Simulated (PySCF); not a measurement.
PySCF job for O3, SMILES O=[O+][O-], HF/def2-TZVPD. Geometry optimised at PBE0-D3(BJ)/def2-TZVP. The molecule may have multireference character, which single-reference levels describe poorly.

```python
import numpy as np
from pyscf import gto, scf, dft, lo
from pyscf.data import radii
from pyscf.prop.polarizability import rks as pol

mol = gto.M(
    atom='''
    O     0.00000000    1.06339463    0.21133481
    O     0.00000000    0.00000000   -0.42266962
    O     0.00000000   -1.06339463    0.21133481
    ''',
    basis='def2-TZVPD',
    charge=0,
    spin=0,
    symmetry=True,
    max_memory=1600,
    verbose=4,
)
mf = scf.RHF(mol).density_fit(auxbasis='def2-universal-jkfit')
mf.conv_tol = 1e-10
mf.max_cycle = 100
mf.kernel()
mf.analyze()

# [left out here: the lines that compute and print the populations, bond orders and multipoles]
```

Log of the run:

```
PySCF version 2.14.0

[INPUT] verbose = 4
[INPUT] num. atoms = 3
[INPUT] num. electrons = 24
[INPUT] charge = 0
[INPUT] spin (= nelec alpha-beta = 2S) = 0
[INPUT] symmetry True subgroup None
[INPUT] Mole.unit = angstrom
[INPUT] Symbol           X                Y                Z      unit          X                Y                Z       unit  Magmom
[INPUT]  1 O      0.000000000000   1.063394630000   0.211334810000 AA    0.000000000000   2.009524613033   0.399364911487 Bohr   0.0
[INPUT]  2 O      0.000000000000   0.000000000000  -0.422669620000 AA    0.000000000000   0.000000000000  -0.798729822974 Bohr   0.0
[INPUT]  3 O      0.000000000000  -1.063394630000   0.211334810000 AA    0.000000000000  -2.009524613033   0.399364911487 Bohr   0.0

nuclear repulsion = 70.6349108470433
point group symmetry = C2v
symmetry origin: [0. 0. 0.]
symmetry axis x: [-1. -0. -0.]
symmetry axis y: [0. 1. 0.]
symmetry axis z: [0. 0. 1.]
num. orbitals of irrep A1 = 45
num. orbitals of irrep A2 = 17
num. orbitals of irrep B1 = 22
num. orbitals of irrep B2 = 36
number of shells = 42
number of NR pGTOs = 165
number of NR cGTOs = 120
basis = def2-TZVPD
ecp = {}


******** <class 'pyscf.df.df_jk.DFSymAdaptedRHF'> ********
method = DFSymAdaptedRHF
initial guess = minao
damping factor = 0
level_shift factor = 0
DIIS = <class 'pyscf.scf.diis.CDIIS'>
diis_start_cycle = 1
diis_space = 8
diis_damp = 0
SCF conv_tol = 1e-10
SCF conv_tol_grad = None
SCF max_cycles = 100
direct_scf = False
Freeze 0 electrons in irreps []
    24 free electrons in irreps A1 A2 B1 B2
Set gradient conv threshold to 1e-05
Initial guess from minao.
******** <class 'pyscf.df.df.DF'> ********
auxbasis = def2-universal-jkfit
init E= -224.889874274365
HOMO (A1) = -0.332122124457705  LUMO (B1) = -0.169462497828351  gap/eV = 4.42619
cycle= 1 E= -224.205756129619  delta_E= 0.684  |g|= 0.936  |ddm|= 1.68
HOMO (A2) = -0.518801157489789  LUMO (B1) = -0.135583929280242  gap/eV = 10.42787
[...]
**** MO energy ****
MO #1 (A1 #1), energy= -20.9233360190176 occ= 2
MO #2 (B2 #1), energy= -20.7027813443861 occ= 2
MO #3 (A1 #2), energy= -20.7027150232998 occ= 2
MO #4 (A1 #3), energy= -1.78893795650031 occ= 2
MO #5 (B2 #2), energy= -1.45735836905417 occ= 2
MO #6 (A1 #4), energy= -1.08209298490083 occ= 2
MO #7 (A1 #5), energy= -0.850018255167996 occ= 2
MO #8 (B2 #3), energy= -0.811581322869415 occ= 2
MO #9 (B1 #1), energy= -0.805931689241682 occ= 2
MO #10 (B2 #4), energy= -0.565257504348956 occ= 2
MO #11 (A1 #6), energy= -0.546627631723005 occ= 2
MO #12 (A2 #1), energy= -0.492189689780227 occ= 2
MO #13 (B1 #2), energy= -0.0308148995308022 occ= 0
MO #14 (B2 #5), energy= 0.0875846313229616 occ= 0
MO #15 (A1 #7), energy= 0.0889957507656296 occ= 0
MO #16 (A1 #8), energy= 0.103322987881593 occ= 0
MO #17 (B1 #3), energy= 0.12449362823561 occ= 0
MO #18 (A1 #9), energy= 0.153031967138155 occ= 0
MO #19 (B2 #6), energy= 0.156351981976961 occ= 0
MO #20 (A2 #2), energy= 0.160724500557612 occ= 0
MO #21 (B1 #4), energy= 0.169058472314201 occ= 0
MO #22 (A1 #10), energy= 0.191957640126677 occ= 0
MO #23 (B2 #7), energy= 0.206570682260519 occ= 0
MO #24 (A1 #11), energy= 0.286323273219331 occ= 0
MO #25 (B2 #8), energy= 0.312580732837937 occ= 0
MO #26 (A1 #12), energy= 0.36111279077226 occ= 0
MO #27 (B2 #9), energy= 0.448713787447474 occ= 0
MO #28 (B1 #5), energy= 0.458927284213932 occ= 0
MO #29 (A1 #13), energy= 0.468293296965015 occ= 0
MO #30 (B2 #10), energy= 0.519613431103341 occ= 0
MO #31 (A2 #3), energy= 0.528853520092849 occ= 0
MO #32 (A1 #14), energy= 0.532342429002836 occ= 0
MO #33 (B2 #11), energy= 0.548796898670874 occ= 0
MO #34 (B1 #6), energy= 0.558953848652618 occ= 0
MO #35 (A1 #15), energy= 0.568267490829303 occ= 0
MO #36 (A2 #4), energy= 0.570355473428157 occ= 0
MO #37 (A1 #16), energy= 0.607692501977542 occ= 0
MO #38 (B2 #12), energy= 0.614007582145997 occ= 0
MO #39 (B1 #7), energy= 0.61660212191231 occ= 0
MO #40 (B2 #13), energy= 0.654933066289645 occ= 0
MO #41 (A1 #17), energy= 0.678208580152464 occ= 0
MO #42 (B1 #8), energy= 0.691645551089178 occ= 0
MO #43 (A2 #5), energy= 0.718704720981404 occ= 0
MO #44 (A1 #18), energy= 0.788280328276777 occ= 0
MO #45 (A1 #19), energy= 0.874358708422939 occ= 0
MO #46 (B2 #14), energy= 0.974850680049862 occ= 0
MO #47 (A1 #20), energy= 1.02110293293856 occ= 0
MO #48 (A2 #6), energy= 1.03513301900446 occ= 0
MO #49 (B1 #9), energy= 1.05239258215819 occ= 0
MO #50 (B2 #15), energy= 1.05980252964683 occ= 0
MO #51 (A1 #21), energy= 1.11786817558282 occ= 0
MO #52 (B2 #16), energy= 1.15178377297516 occ= 0
MO #53 (B2 #17), energy= 1.38312345331997 occ= 0
MO #54 (A1 #22), energy= 1.41594634549671 occ= 0
MO #55 (A2 #7), energy= 1.62364179954658 occ= 0
MO #56 (A1 #23), energy= 1.64925017621865 occ= 0
MO #57 (B1 #10), energy= 1.65805276722118 occ= 0
MO #58 (B2 #18), energy= 1.90063631463175 occ= 0
MO #59 (A1 #24), energy= 1.93016548844143 occ= 0
MO #60 (A2 #8), energy= 1.93934798505272 occ= 0
MO #61 (B1 #11), energy= 1.95864098937931 occ= 0
MO #62 (B2 #19), energy= 2.1033500805513 occ= 0
MO #63 (A1 #25), energy= 2.23261953437613 occ= 0
MO #64 (B1 #12), energy= 2.33577296586899 occ= 0
MO #65 (B2 #20), energy= 2.3524999564267 occ= 0
MO #66 (A1 #26), energy= 2.50214416091719 occ= 0
MO #67 (A2 #9), energy= 2.52134680773253 occ= 0
MO #68 (B2 #21), energy= 2.76206170520891 occ= 0
MO #69 (A1 #27), energy= 2.80565040738092 occ= 0
MO #70 (B1 #13), energy= 2.88763364754317 occ= 0
MO #71 (A1 #28), energy= 3.07715220106079 occ= 0
MO #72 (B2 #22), energy= 3.2431225353596 occ= 0
MO #73 (A2 #10), energy= 3.30918323553743 occ= 0
MO #74 (A1 #29), energy= 3.31458595725005 occ= 0
MO #75 (B1 #14), energy= 3.42205229106723 occ= 0
MO #76 (A1 #30), energy= 3.50433609229542 occ= 0
MO #77 (B2 #23), energy= 3.52593344208666 occ= 0
MO #78 (B2 #24), energy= 3.64078365637146 occ= 0
MO #79 (A1 #31), energy= 3.74367234199946 occ= 0
MO #80 (B2 #25), energy= 4.5365862184868 occ= 0
MO #81 (A1 #32), energy= 4.70765908522317 occ= 0
MO #82 (B1 #15), energy= 4.87556449298057 occ= 0
MO #83 (A2 #11), energy= 4.94830502275736 occ= 0
MO #84 (B2 #26), energy= 5.00278063280698 occ= 0
MO #85 (A1 #33), energy= 5.05324260755047 occ= 0
MO #86 (B1 #16), energy= 5.11481020151997 occ= 0
MO #87 (B2 #27), energy= 5.18423455099264 occ= 0
MO #88 (A1 #34), energy= 5.41596956455361 occ= 0
MO #89 (A2 #12), energy= 5.50450174319859 occ= 0
MO #90 (B2 #28), energy= 5.51019404893743 occ= 0
MO #91 (B1 #17), energy= 5.51866708406911 occ= 0
MO #92 (A1 #35), energy= 5.53670270186014 occ= 0
MO #93 (A2 #13), energy= 5.6474394569268 occ= 0
MO #94 (A1 #36), energy= 5.91847083898593 occ= 0
MO #95 (B2 #29), energy= 5.92902438546773 occ= 0
MO #96 (B1 #18), energy= 6.13766208775816 occ= 0
MO #97 (A1 #37), energy= 6.49061665745585 occ= 0
MO #98 (B1 #19), energy= 6.69112366296286 occ= 0
MO #99 (A2 #14), energy= 6.70496601670005 occ= 0
MO #100 (A1 #38), energy= 6.75779505626276 occ= 0
MO #101 (B2 #30), energy= 6.83995268641645 occ= 0
MO #102 (A2 #15), energy= 6.84610631923436 occ= 0
MO #103 (B1 #20), energy= 6.88857350972849 occ= 0
MO #104 (B2 #31), energy= 6.92382280216156 occ= 0
MO #105 (A1 #39), energy= 6.93240842560898 occ= 0
MO #106 (B1 #21), energy= 6.94634825743816 occ= 0
MO #107 (A1 #40), energy= 6.97857259572189 occ= 0
MO #108 (A2 #16), energy= 6.98416797844007 occ= 0
MO #109 (B2 #32), energy= 7.11060174013232 occ= 0
MO #110 (A1 #41), energy= 7.45600489228413 occ= 0
MO #111 (B1 #22), energy= 7.52575422752813 occ= 0
MO #112 (A2 #17), energy= 7.60961246956151 occ= 0
MO #113 (B2 #33), energy= 7.75705261557629 occ= 0
MO #114 (A1 #42), energy= 7.9955084307953 occ= 0
MO #115 (B2 #34), energy= 8.10848985930222 occ= 0
MO #116 (B2 #35), energy= 8.9085980848586 occ= 0
MO #117 (A1 #43), energy= 9.35986292453119 occ= 0
MO #118 (A1 #44), energy= 44.9974526855765 occ= 0
MO #119 (B2 #36), energy= 45.4051393818527 occ= 0
MO #120 (A1 #45), energy= 45.7851855467738 occ= 0
 ** Mulliken pop on meta-lowdin orthogonal AOs  **
 ** Mulliken pop  **
pop of  0 O 1s            1.99999
pop of  0 O 2s            1.82220
pop of  0 O 3s            0.01103
pop of  0 O 4s            0.00099
pop of  0 O 5s            0.00078
pop of  0 O 6s            0.00035
pop of  0 O 2px           1.37580
pop of  0 O 2py           1.24456
pop of  0 O 2pz           1.72689
pop of  0 O 3px           0.00490
pop of  0 O 3py           0.00673
pop of  0 O 3pz           0.00589
pop of  0 O 4px           0.00163
pop of  0 O 4py           0.00054
pop of  0 O 4pz           0.00119
pop of  0 O 5px           0.00003
pop of  0 O 5py           0.00037
pop of  0 O 5pz           0.00039
pop of  0 O 3dxy          0.00302
pop of  0 O 3dyz          0.00510
pop of  0 O 3dz^2         0.00143
pop of  0 O 3dxz          0.00130
pop of  0 O 3dx2-y2       0.00429
pop of  0 O 4dxy          0.00002
pop of  0 O 4dyz          0.00039
pop of  0 O 4dz^2         0.00043
pop of  0 O 4dxz          0.00012
pop of  0 O 4dx2-y2       0.00050
pop of  0 O 5dxy          0.00058
pop of  0 O 5dyz          0.00039
pop of  0 O 5dz^2         0.00044
pop of  0 O 5dxz          0.00013
pop of  0 O 5dx2-y2       0.00023
pop of  0 O 4f-3          0.00022
pop of  0 O 4f-2          0.00020
pop of  0 O 4f-1          0.00023
pop of  0 O 4f+0          0.00023
pop of  0 O 4f+1          0.00000
pop of  0 O 4f+2          0.00046
pop of  0 O 4f+3          0.00013
pop of  1 O 1s            1.99999
pop of  1 O 2s            1.59011
pop of  1 O 3s            0.01332
pop of  1 O 4s            0.00135
pop of  1 O 5s            0.00009
pop of  1 O 6s            0.00020
pop of  1 O 2px           1.20460
pop of  1 O 2py           1.08339
pop of  1 O 2pz           1.59415
pop of  1 O 3px           0.00415
pop of  1 O 3py           0.01275
pop of  1 O 3pz           0.00795
pop of  1 O 4px           0.00147
pop of  1 O 4py           0.00049
pop of  1 O 4pz           0.00041
pop of  1 O 5px           0.00001
pop of  1 O 5py           0.00091
pop of  1 O 5pz           0.00031
pop of  1 O 3dxy          0.00917
pop of  1 O 3dyz          0.00927
pop of  1 O 3dz^2         0.00365
pop of  1 O 3dxz          0.00338
pop of  1 O 3dx2-y2       0.00566
pop of  1 O 4dxy          0.00074
pop of  1 O 4dyz          0.00022
pop of  1 O 4dz^2         0.00009
pop of  1 O 4dxz          0.00006
pop of  1 O 4dx2-y2       0.00045
pop of  1 O 5dxy          0.00004
pop of  1 O 5dyz          0.00013
pop of  1 O 5dz^2         0.00024
pop of  1 O 5dxz          0.00016
pop of  1 O 5dx2-y2       0.00019
pop of  1 O 4f-3          0.00045
pop of  1 O 4f-2          0.00014
pop of  1 O 4f-1          0.00027
pop of  1 O 4f+0          0.00037
pop of  1 O 4f+1          0.00000
pop of  1 O 4f+2          0.00112
pop of  1 O 4f+3          0.00037
pop of  2 O 1s            1.99999
pop of  2 O 2s            1.82220
pop of  2 O 3s            0.01103
pop of  2 O 4s            0.00099
pop of  2 O 5s            0.00078
pop of  2 O 6s            0.00035
pop of  2 O 2px           1.37580
pop of  2 O 2py           1.24456
pop of  2 O 2pz           1.72689
pop of  2 O 3px           0.00490
pop of  2 O 3py           0.00673
pop of  2 O 3pz           0.00589
pop of  2 O 4px           0.00163
pop of  2 O 4py           0.00054
pop of  2 O 4pz           0.00119
pop of  2 O 5px           0.00003
pop of  2 O 5py           0.00037
pop of  2 O 5pz           0.00039
pop of  2 O 3dxy          0.00302
pop of  2 O 3dyz          0.00510
pop of  2 O 3dz^2         0.00143
pop of  2 O 3dxz          0.00130
pop of  2 O 3dx2-y2       0.00429
pop of  2 O 4dxy          0.00002
pop of  2 O 4dyz          0.00039
pop of  2 O 4dz^2         0.00043
pop of  2 O 4dxz          0.00012
pop of  2 O 4dx2-y2       0.00050
pop of  2 O 5dxy          0.00058
pop of  2 O 5dyz          0.00039
pop of  2 O 5dz^2         0.00044
pop of  2 O 5dxz          0.00013
pop of  2 O 5dx2-y2       0.00023
pop of  2 O 4f-3          0.00022
pop of  2 O 4f-2          0.00020
pop of  2 O 4f-1          0.00023
pop of  2 O 4f+0          0.00023
pop of  2 O 4f+1          0.00000
pop of  2 O 4f+2          0.00046
pop of  2 O 4f+3          0.00013
 [note: PySCF takes these on meta-Lowdin orbitals]
 ** Mulliken atomic charges  **
charge of    0O =     -0.22409
charge of    1O =      0.44818
charge of    2O =     -0.22409
Dipole moment(X, Y, Z, Debye):  0.00000, -0.00000, -0.80480
Mulliken charges [-0.24  0.48 -0.24] spin [0. 0. 0.]
lowdin charges [ 0.0332 -0.0665  0.0332] spin [0. 0. 0.]
meta_lowdin charges [-0.2241  0.4482 -0.2241] spin [0. 0. 0.]
IAO charges [-0.2184  0.4368 -0.2184] spin [0. 0. 0.]
bond order O1-O2: Mayer 1.266, Wiberg (Lowdin) 2.781
bond order O1-O3: Mayer 0.282, Wiberg (Lowdin) 0.770
bond order O2-O3: Mayer 1.266, Wiberg (Lowdin) 2.781
dipole / D [ 0.      0.     -0.8048] traceless quadrupole (Buckingham) / D A [[ 1.8086  0.      0.    ]
 [ 0.     -2.1245  0.    ]
 [ 0.      0.      0.3159]]
ESP charges [-0.1483  0.2965 -0.1483]
Isotropic polarizability 19.7843209855
Polarizability anisotropy 24.515084201
```

The run converged.

Cost: about 1.7 core-seconds (a rough figure).
